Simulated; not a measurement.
Born–Oppenheimer molecular dynamics of C₂H₇B (10 atoms, charge 0, multiplicity 1). It starts from a relaxed structure.

All numbers below come from RKS B3LYP/6-31G.

```json
{"ensemble": "NVT, Nosé–Hoover chain", "time step": "0.5 fs", "steps asked": "250", "set temperature": "300 K", "thermostat": "time constant 20 fs, chain length 3", "masses": "H 3.016 u", "seed": "907102"}
```

Frames 0.5 fs apart, positions in Å, forces in eV/Å.

Velocities at 30.0 fs (Å/ps):

```
B -0.89 1.83 -0.81
C 0.39 1.61 5.24
H 14.29 7.06 4.66
H -8.91 3.43 -3.51
H 4.09 -15.02 1.36
H -4.90 5.34 4.60
C -0.88 -2.00 -6.24
H -2.07 11.97 -1.35
H 9.60 -12.37 -2.83
H -6.99 -5.41 3.96
```

```xyz
10
Properties=species:S:1:pos:R:3:forces:R:3 time_fs=30.0 energy_less_start_eV=0.239 T=227
B -0.179 -0.028 0.091 0.37 -0.19 0.35
C 0.043 0.110 1.672 1.14 -0.72 -1.76
H -0.773 0.284 2.295 -1.81 0.48 1.02
H 0.492 -0.849 2.007 0.11 0.27 -0.11
H 0.793 0.889 1.845 0.19 0.00 0.08
H 0.837 -0.243 -0.519 0.23 0.05 0.07
C -1.419 -0.067 -0.875 0.29 0.92 1.14
H -1.437 -1.074 -1.256 -0.41 -0.77 -0.33
H -2.374 0.283 -0.504 -0.48 -0.39 0.37
H -1.210 0.571 -1.715 0.36 0.35 -0.83
10
Properties=species:S:1:pos:R:3:forces:R:3 time_fs=30.5 energy_less_start_eV=0.266 T=206
B -0.179 -0.027 0.091 0.29 -0.17 0.40
C 0.043 0.110 1.674 1.13 -0.77 -1.98
H -0.767 0.288 2.298 -1.96 0.51 1.13
H 0.487 -0.848 2.005 0.16 0.15 -0.07
H 0.795 0.881 1.846 0.30 0.12 0.10
H 0.835 -0.240 -0.517 0.30 0.03 0.04
C -1.420 -0.068 -0.878 0.43 0.97 1.34
H -1.438 -1.068 -1.256 -0.40 -1.01 -0.42
H -2.370 0.277 -0.505 -0.66 -0.32 0.44
H -1.213 0.568 -1.714 0.41 0.48 -0.98
10
Properties=species:S:1:pos:R:3:forces:R:3 time_fs=31.0 energy_less_start_eV=0.290 T=186
B -0.179 -0.026 0.090 0.22 -0.15 0.45
C 0.043 0.111 1.676 1.04 -0.78 -2.13
H -0.762 0.292 2.301 -2.03 0.53 1.17
H 0.483 -0.846 2.003 0.21 0.03 -0.03
H 0.798 0.874 1.847 0.41 0.23 0.11
H 0.832 -0.237 -0.514 0.36 0.02 0.00
C -1.420 -0.069 -0.880 0.56 1.01 1.51
H -1.439 -1.063 -1.258 -0.39 -1.23 -0.50
H -2.366 0.270 -0.506 -0.82 -0.24 0.50
H -1.216 0.566 -1.713 0.44 0.58 -1.09
10
Properties=species:S:1:pos:R:3:forces:R:3 time_fs=31.5 energy_less_start_eV=0.307 T=172
B -0.180 -0.025 0.090 0.15 -0.13 0.49
C 0.044 0.111 1.678 0.88 -0.77 -2.20
H -0.758 0.297 2.306 -2.02 0.53 1.15
H 0.479 -0.844 2.002 0.25 -0.11 0.01
H 0.801 0.867 1.848 0.51 0.34 0.13
H 0.831 -0.234 -0.512 0.43 0.01 -0.03
C -1.420 -0.069 -0.883 0.69 1.03 1.64
H -1.441 -1.059 -1.259 -0.37 -1.40 -0.56
H -2.362 0.263 -0.506 -0.98 -0.17 0.56
H -1.219 0.564 -1.713 0.46 0.66 -1.18
10
Properties=species:S:1:pos:R:3:forces:R:3 time_fs=32.0 energy_less_start_eV=0.316 T=166
B -0.180 -0.024 0.090 0.09 -0.11 0.52
C 0.045 0.112 1.679 0.64 -0.71 -2.20
H -0.757 0.302 2.312 -1.91 0.51 1.07
H 0.475 -0.842 2.000 0.30 -0.24 0.06
H 0.804 0.859 1.849 0.60 0.44 0.14
H 0.829 -0.232 -0.510 0.48 0.00 -0.06
C -1.420 -0.069 -0.885 0.79 1.03 1.71
H -1.443 -1.056 -1.261 -0.35 -1.52 -0.60
H -2.359 0.256 -0.506 -1.11 -0.10 0.60
H -1.221 0.563 -1.714 0.47 0.72 -1.23
10
Properties=species:S:1:pos:R:3:forces:R:3 time_fs=32.5 energy_less_start_eV=0.317 T=168
B -0.180 -0.024 0.090 0.04 -0.10 0.54
C 0.046 0.112 1.680 0.34 -0.63 -2.13
H -0.757 0.307 2.318 -1.74 0.47 0.92
H 0.471 -0.840 1.998 0.34 -0.37 0.10
H 0.807 0.852 1.850 0.67 0.52 0.15
H 0.828 -0.229 -0.507 0.53 -0.01 -0.09
C -1.420 -0.070 -0.887 0.88 1.00 1.73
H -1.446 -1.054 -1.264 -0.32 -1.58 -0.62
H -2.358 0.249 -0.506 -1.20 -0.04 0.64
H -1.223 0.562 -1.716 0.47 0.75 -1.24
10
Properties=species:S:1:pos:R:3:forces:R:3 time_fs=33.0 energy_less_start_eV=0.308 T=179
B -0.180 -0.023 0.090 0.00 -0.09 0.54
C 0.048 0.112 1.680 0.01 -0.51 -1.99
H -0.758 0.313 2.325 -1.50 0.41 0.73
H 0.468 -0.838 1.996 0.37 -0.50 0.14
H 0.812 0.846 1.851 0.73 0.58 0.15
H 0.827 -0.226 -0.505 0.57 -0.02 -0.12
C -1.420 -0.070 -0.888 0.93 0.95 1.70
H -1.449 -1.054 -1.267 -0.29 -1.58 -0.61
H -2.357 0.241 -0.505 -1.27 0.01 0.66
H -1.225 0.562 -1.718 0.45 0.74 -1.20
10
Properties=species:S:1:pos:R:3:forces:R:3 time_fs=33.5 energy_less_start_eV=0.292 T=197
B -0.181 -0.022 0.091 -0.03 -0.08 0.54
C 0.049 0.112 1.680 -0.33 -0.38 -1.80
H -0.760 0.320 2.333 -1.22 0.33 0.51
H 0.464 -0.837 1.994 0.39 -0.61 0.18
H 0.817 0.840 1.853 0.75 0.62 0.15
H 0.827 -0.223 -0.503 0.59 -0.03 -0.14
C -1.419 -0.069 -0.890 0.95 0.87 1.62
H -1.452 -1.055 -1.270 -0.26 -1.51 -0.58
H -2.357 0.234 -0.504 -1.29 0.06 0.66
H -1.226 0.563 -1.722 0.43 0.71 -1.12
10
Properties=species:S:1:pos:R:3:forces:R:3 time_fs=34.0 energy_less_start_eV=0.271 T=220
B -0.181 -0.021 0.091 -0.04 -0.07 0.52
C 0.050 0.112 1.680 -0.65 -0.22 -1.57
H -0.763 0.326 2.342 -0.91 0.25 0.27
H 0.461 -0.837 1.993 0.41 -0.70 0.21
H 0.822 0.834 1.854 0.76 0.64 0.14
H 0.827 -0.220 -0.501 0.61 -0.03 -0.15
C -1.419 -0.069 -0.890 0.93 0.78 1.49
H -1.455 -1.057 -1.274 -0.22 -1.38 -0.53
H -2.358 0.227 -0.502 -1.27 0.09 0.64
H -1.227 0.564 -1.727 0.39 0.65 -1.01
10
Properties=species:S:1:pos:R:3:forces:R:3 time_fs=34.5 energy_less_start_eV=0.248 T=245
B -0.181 -0.021 0.092 -0.04 -0.06 0.49
C 0.051 0.111 1.679 -0.94 -0.05 -1.31
H -0.768 0.333 2.350 -0.60 0.16 0.01
H 0.458 -0.837 1.991 0.41 -0.78 0.23
H 0.828 0.829 1.856 0.73 0.63 0.12
H 0.828 -0.217 -0.498 0.62 -0.03 -0.16
C -1.418 -0.068 -0.891 0.87 0.67 1.32
H -1.458 -1.060 -1.279 -0.18 -1.20 -0.46
H -2.360 0.219 -0.499 -1.21 0.11 0.60
H -1.228 0.565 -1.733 0.34 0.56 -0.86
10
Properties=species:S:1:pos:R:3:forces:R:3 time_fs=35.0 energy_less_start_eV=0.225 T=270
B -0.181 -0.020 0.092 -0.02 -0.06 0.45
C 0.051 0.111 1.678 -1.19 0.11 -1.04
H -0.772 0.340 2.359 -0.29 0.07 -0.23
H 0.456 -0.837 1.990 0.40 -0.82 0.25
H 0.835 0.824 1.857 0.67 0.59 0.10
H 0.829 -0.214 -0.497 0.61 -0.04 -0.16
C -1.417 -0.067 -0.891 0.76 0.54 1.13
H -1.462 -1.064 -1.284 -0.13 -0.98 -0.37
H -2.363 0.212 -0.496 -1.10 0.12 0.55
H -1.228 0.568 -1.739 0.29 0.46 -0.68
10
Properties=species:S:1:pos:R:3:forces:R:3 time_fs=35.5 energy_less_start_eV=0.206 T=292
B -0.182 -0.019 0.093 0.01 -0.06 0.41
C 0.052 0.111 1.677 -1.37 0.27 -0.76
H -0.777 0.347 2.368 -0.01 -0.02 -0.47
H 0.454 -0.838 1.989 0.38 -0.83 0.26
H 0.842 0.820 1.859 0.59 0.54 0.08
H 0.830 -0.212 -0.495 0.59 -0.03 -0.16
C -1.416 -0.067 -0.891 0.62 0.41 0.92
H -1.466 -1.069 -1.289 -0.08 -0.74 -0.26
H -2.367 0.205 -0.493 -0.96 0.12 0.47
H -1.228 0.570 -1.746 0.23 0.34 -0.49
```

Of the whole run (125 fs, mean temperature of the second half 282 K): The conserved energy stayed within 0.18 meV per atom of its start (net change 0.14 meV per atom), so the integration is sound. A run of 0.12 ps of so small a system gives no equilibrium averages. Limits of this set-up: no polarisation functions.

Time of the run: 6 min on 1 thread of Arm Neoverse V1, on a shared host, peak memory 0.091 GiB.
